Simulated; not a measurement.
Input (CCSD(T)/aug-cc-pV(D+d)Z): A basis named .json is the Basis Set Exchange file of that set.

Input:
```yaml
crystal:
  periodic: [false, false, false]
  atoms:
    - {symbol: S, position_ang: [-0.00745418, 0.00930076, 1.18886061]}
    - {symbol: C, position_ang: [-0.00314603, 1.23475990, -0.01554078]}
    - {symbol: C, position_ang: [0.00321953, -1.23485160, 0.00381953]}
    - {symbol: C, position_ang: [0.00610781, 0.70120956, -1.27203811]}
    - {symbol: C, position_ang: [0.00977370, -0.72102529, -1.26088861]}
    - {symbol: H, position_ang: [-0.00764255, 2.27441778, 0.26701165]}
    - {symbol: H, position_ang: [0.00407084, -2.26996127, 0.30263693]}
    - {symbol: H, position_ang: [0.01016329, 1.29868792, -2.17207880]}
    - {symbol: H, position_ang: [0.01694535, -1.33251200, -2.15145173]}
basis:
  gaussian:
    orbitals: aug-cc-pV_D+d_Z.json
total_charge: 1
magnetization: {spin_polarized: true, initial_magnetization: 1}
correlation: {method: ccsd_t, electrons: outside_noble_gas}
```

Output:

```
WARN dft: RAYON_NUM_THREADS=4 ignored (pool sized by the plan → 4); use --threads N
Functional definition: HF
integrals: 0.86 GiB planned
1603 factors; integrals over basis functions are off by at most 6.9e-4 eV
mean field: 1.14 GiB planned
mean field evaluation 1: about -14986.9467 eV, gradient 3.6e1 eV
mean field evaluation 2: about -14986.9635 eV, gradient 3.6e1 eV
mean field evaluation 4: about -14994.1817 eV, gradient 4.0e0 eV
mean field evaluation 8: about -14994.5267 eV, gradient 4.5e-1 eV
mean field evaluation 16: about -14994.5423 eV, gradient 2.8e-6 eV
mean field evaluation 32: about -14994.9451 eV, gradient 2.8e-1 eV
mean field evaluation 64: about -14994.9457 eV, gradient 4.2e-2 eV
mean field evaluation 96: about -14994.5423 eV, gradient 3.1e-2 eV
mean field evaluation 128: about -14983.6050 eV, gradient 3.1e1 eV
mean field evaluation 160: about -14991.2840 eV, gradient 7.5e-3 eV
mean field evaluation 192: about -14988.6461 eV, gradient 8.0e-2 eV
mean field evaluation 224: about -14989.6496 eV, gradient 2.2e-1 eV
mean field -14994.94593777 eV, -551.0540992738 hartree, gradient 6.3e-6 eV, S^2 0.821568; 6 other end points of the search recorded, 0 dependent functions left out
determinant -14994.94593777 eV, -551.0540992738 hartree, with singles and doubles -15013.36969691 eV, -551.7311599338 hartree
determinant -14994.54228863 eV, -551.0392654415 hartree, with singles and doubles -15013.05268009 eV, -551.7195097809 hartree
determinant -14994.94593777 eV, -551.0540992738 hartree, with singles and doubles -15013.34786143 eV, -551.7303574950 hartree
determinant -14994.54228863 eV, -551.0392654415 hartree, with singles and doubles -15013.03878071 eV, -551.7189989880 hartree
9 core orbitals not correlated
reference -14994.94593777 eV, -551.0540992738 hartree; 13, 12 occupied and 138, 139 virtual orbitals, 1603 factors
second order -17.15982036 eV of doubles, -0.00000000 eV of singles
coupled cluster: 2.15 GiB planned
cycle   1  -18.40192093 eV  change    2.7e-6 eV  update   3.5e-6
coupled cluster: 2.16 GiB planned
perturbative correction -0.87369524 eV, -0.0321077078 hartree
Total energy: -15014.22155394 eV, -551.7624651024 hartree
```
